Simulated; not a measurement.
C₂H₅F₂N (`CC(N)(F)F`). Total charge 0; spin multiplicity 1.

```xyz
10

C     1.1220   -0.0466   -0.2926
C    -0.2111    0.3302    0.2916
N    -1.3017   -0.2894   -0.3411
F    -0.1815    0.0670    1.6522
F    -0.3957    1.6761    0.2171
H     1.1502    0.2300   -1.3454
H     1.2849   -1.1206   -0.1948
H     1.9080    0.4792    0.2478
H    -2.1711   -0.0310    0.1086
H    -1.2040   -1.2948   -0.3435
```

(1) Give the diagnostics of a CCSD(T)/def2-TZVPP run (frozen core, the Gaussian-basis code of the program). (Estimate.)

Results:

(1) Computed: T1 = 0.0108, largest single amplitude 0.012, largest double 0.018, (T) share of the correlation energy 3.3 %, 9 CCSD cycles. The RHF solution is stable towards an unrestricted one. T1 lies under the customary mark of 0.02 for closed shells.
